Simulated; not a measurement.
## Y-Sb(OH)2: computed trends

13 gas-phase species were relaxed and their properties computed with PBE0-D3(BJ)/def2-TZVP // B3LYP-D3(BJ)/def2-SVP. The level after // gave the geometry.

Orbital energies are measured against the vacuum level. The ionisation energy is E(N − 1) − E(N) at the parent's geometry. In the def2 sets, heavy atoms carry core potentials.

A: `[OH][Sb][OH]` (H–O–Sb–O torsion -84°, O–Sb–O–H torsion -16°) (5 atoms, charge 0, multiplicity 2)
B: `[CH3][Sb]([OH])[OH]` (O–Sb–O–H torsion -90°, O–Sb–O–H torsion -51°) (9 atoms, charge 0, multiplicity 1)
C: `C[CH2][Sb]([OH])[OH]` (12 atoms, charge 0, multiplicity 1)
D: `C[CH](C)[Sb]([OH])[OH]` (15 atoms, charge 0, multiplicity 1)
E: `CCC[CH2][Sb]([OH])[OH]` (18 atoms, charge 0, multiplicity 1)
F: `C[C](C)(C)[Sb]([OH])[OH]` (18 atoms, charge 0, multiplicity 1)
G: `C=[CH][Sb]([OH])[OH]` (10 atoms, charge 0, multiplicity 1)
H: `C=C[CH2][Sb]([OH])[OH]` (13 atoms, charge 0, multiplicity 1)
I: `[OH][Sb]([OH])[c]1ccccc1` (16 atoms, charge 0, multiplicity 1)
J: `[OH][Sb]([OH])[C](F)(F)F` (H–O–Sb–O torsion 53°, O–Sb–O–H torsion 98°) (9 atoms, charge 0, multiplicity 1)
K: `[OH][Sb]([OH])[CH2]C(F)(F)F` (12 atoms, charge 0, multiplicity 1)
L: `[OH][Sb]([OH])[CH]1CCCC1` (19 atoms, charge 0, multiplicity 1)
M: `C=CC[CH2][Sb]([OH])[OH]` (16 atoms, charge 0, multiplicity 1)

```json
[
 {"species": "A", "HOMO (eV)": "–", "LUMO (eV)": "–", "HOMO–LUMO gap (eV)": "–", "vertical ionisation energy (Delta-SCF) (eV)": "–"},
 {"species": "B", "HOMO (eV)": "-7.36", "LUMO (eV)": "-0.73", "HOMO–LUMO gap (eV)": "6.62", "vertical ionisation energy (Delta-SCF) (eV)": "9.42"},
 {"species": "C", "HOMO (eV)": "-7.11", "LUMO (eV)": "-0.79", "HOMO–LUMO gap (eV)": "6.32", "vertical ionisation energy (Delta-SCF) (eV)": "9.06"},
 {"species": "D", "HOMO (eV)": "-6.92", "LUMO (eV)": "-0.77", "HOMO–LUMO gap (eV)": "6.15", "vertical ionisation energy (Delta-SCF) (eV)": "8.76"},
 {"species": "E", "HOMO (eV)": "-7.09", "LUMO (eV)": "-0.76", "HOMO–LUMO gap (eV)": "6.32", "vertical ionisation energy (Delta-SCF) (eV)": "8.91"},
 {"species": "F", "HOMO (eV)": "-6.77", "LUMO (eV)": "-0.73", "HOMO–LUMO gap (eV)": "6.04", "vertical ionisation energy (Delta-SCF) (eV)": "8.52"},
 {"species": "G", "HOMO (eV)": "-7.45", "LUMO (eV)": "-1.10", "HOMO–LUMO gap (eV)": "6.35", "vertical ionisation energy (Delta-SCF) (eV)": "9.40"},
 {"species": "H", "HOMO (eV)": "-6.74", "LUMO (eV)": "-1.03", "HOMO–LUMO gap (eV)": "5.71", "vertical ionisation energy (Delta-SCF) (eV)": "8.52"},
 {"species": "I", "HOMO (eV)": "-7.29", "LUMO (eV)": "-1.13", "HOMO–LUMO gap (eV)": "6.16", "vertical ionisation energy (Delta-SCF) (eV)": "8.91"},
 {"species": "J", "HOMO (eV)": "-8.19", "LUMO (eV)": "-1.54", "HOMO–LUMO gap (eV)": "6.65", "vertical ionisation energy (Delta-SCF) (eV)": "10.26"},
 {"species": "K", "HOMO (eV)": "-7.89", "LUMO (eV)": "-1.11", "HOMO–LUMO gap (eV)": "6.77", "vertical ionisation energy (Delta-SCF) (eV)": "9.86"},
 {"species": "L", "HOMO (eV)": "-6.88", "LUMO (eV)": "-0.83", "HOMO–LUMO gap (eV)": "6.05", "vertical ionisation energy (Delta-SCF) (eV)": "8.66"},
 {"species": "M", "HOMO (eV)": "-7.07", "LUMO (eV)": "-0.86", "HOMO–LUMO gap (eV)": "6.21", "vertical ionisation energy (Delta-SCF) (eV)": "8.75"}
]
```

The HOMO runs from -8.19 eV (J) to -6.74 eV (H), a spread of 1.45 eV. The LUMO runs from -1.54 eV (J) to -0.73 eV (B), a spread of 0.81 eV. The HOMO–LUMO gap runs from 5.71 eV (H) to 6.77 eV (K), a spread of 1.06 eV. The vertical ionisation energy (Delta-SCF) runs from 8.52 eV (H) to 10.26 eV (J), a spread of 1.74 eV. The vertical ionisation energy (Delta-SCF) plus ε(HOMO) averages 1.86 eV, a measure of how far orbital energies of this functional are from removal energies.

PBE-D3(BJ)/def2-TZVP // B3LYP-D3(BJ)/def2-SVP minus the first level at the same geometries, species by species (eV):

```tsv
species	HOMO–LUMO gap	vertical ionisation energy (Delta-SCF)
A	–	–
B	-1.90	-0.24
C	-1.88	-0.24
D	-1.86	-0.23
E	-1.88	-0.29
F	-1.84	-0.22
G	-2.01	-0.27
H	-1.82	-0.22
I	-1.82	-0.27
J	-2.00	-0.43
K	-2.08	-0.39
L	-1.84	-0.26
M	-1.87	-0.36
```

The mean shift of the HOMO–LUMO gap is -1.90 eV. The mean shift of the vertical ionisation energy (Delta-SCF) is -0.28 eV. Orbital gaps move far more with the share of exact exchange than differences of total energies do.

Derived quantity: electronic energy of homolysis of the metal–ligand bond (relaxed doublet parts, no counterpoise, zero-point or spin–orbit term), in kcal/mol. Level 1: PBE0-D3(BJ)/def2-TZVP // B3LYP-D3(BJ)/def2-SVP. Level 2: CAM-B3LYP-D3(BJ)/def2-TZVP // B3LYP-D3(BJ)/def2-SVP. Level 3: PBE-D3(BJ)/def2-TZVP // B3LYP-D3(BJ)/def2-SVP.

```csv
case,level 1,level 2,level 3
allyl,47.3,45.4,47.9
tert-butyl,53.7,51.9,54.0
cyclopentyl,53.9,52.2,54.5
isopropyl,56.1,54.3,56.6
trifluoromethyl,56.5,56.5,58.1
ethyl,59.3,57.5,60.1
n-butyl,59.9,58.1,60.7
but-3-enyl,60.1,58.3,60.9
"2,2,2-trifluoroethyl",62.1,60.9,63.1
methyl,63.9,62.1,65.1
vinyl,69.9,68.6,70.4
phenyl,72.0,71.0,72.0
```

At level 1 the values run from 47.3 to 72.0 kcal/mol. Level 2 differs from level 1 by 1.5 kcal/mol on average, and both put the cases in the same order.

Limits: lone species in the gas phase, one start for each with no search for lower structures at the DFT level, no frequency check at the DFT level, no zero-point, thermal or spin–orbit terms unless named.

Codes: unnamed code.
